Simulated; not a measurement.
The input, for the program:

```yaml
crystal:
  periodic: [false, false, false]
  atoms:
    - {symbol: Ge, position_ang: [0.300000, 0.300000, 0.041900]}
    - {symbol: C, position_ang: [0.000000, 0.000000, -0.258100]}
    - {symbol: O, position_ang: [0.000000, 0.000000, -1.406800]}
basis:
  gaussian: {orbitals: cc-pVDZ}
magnetization: {spin_polarized: false}
hamiltonian: {xc: {name: B3LYP}}
correlation: {method: bccd_t, electrons: valence}
```

```sh
$ dft run in.yaml --threads 1 --pin off --events-out ev --progress --plain --max-ram 2393MiB
```

Q: How does this run end?

A: Converged. The input was made wrong on purpose (atoms on top of each other), so the run isn't a sound calculation of what was asked.
```
596 factors; integrals over basis functions are off by at most 7.9e-4 eV
mean field evaluation 1: about -59169.8384 eV, gradient 6.5e1 eV
mean field evaluation 2: about -59170.0378 eV, gradient 6.4e1 eV
mean field evaluation 4: about -59178.0847 eV, gradient 1.7e1 eV
mean field evaluation 8: about -59178.5803 eV, gradient 6.8e-1 eV
mean field evaluation 16: about -59178.5817 eV, gradient 2.4e-5 eV
mean field -59178.58174927 eV, -2174.7727666021 hartree, gradient 3.0e-6 eV, S^2 0.000000; 0 other end points of the search recorded, 0 dependent functions left out
11 core orbitals not correlated: weight in the atoms' cores, before any rotation towards them, 0.964 or more for the frozen orbitals, at most 0.035 for the correlated occupied ones
reference -59114.85634985 eV, -2172.4309013682 hartree; 12, 12 occupied and 32, 32 virtual orbitals, 596 factors
second order -10.02018353 eV of doubles, -0.34841671 eV of singles
cycle   1  -10.06485797 eV  change    3.0e-1 eV  update   7.3e-2
cycle   2  -10.27886031 eV  change   -2.1e-1 eV  update   2.6e-2
cycle   3  -10.33668689 eV  change   -5.8e-2 eV  update   8.1e-3
cycle   4  -10.33829562 eV  change   -1.6e-3 eV  update   2.4e-3
cycle   5  -10.33722785 eV  change    1.1e-3 eV  update   7.6e-4
cycle   6  -10.33739346 eV  change   -1.7e-4 eV  update   2.7e-4
cycle   7  -10.33737185 eV  change    2.2e-5 eV  update   1.3e-4
cycle   8  -10.33733356 eV  change    3.8e-5 eV  update   5.3e-5
cycle   9  -10.33734492 eV  change   -1.1e-5 eV  update   2.0e-5
perturbative correction -0.27645123 eV, -0.0101593954 hartree
Total energy: -59125.47014600 eV, -2172.8209511823 hartree
```

The BCCD(T)/cc-pVDZ run behind this (3 atoms in its input) took 2.3 s (wall time) on one thread of Arm Neoverse V2. The host was shared, and the program was a development build.
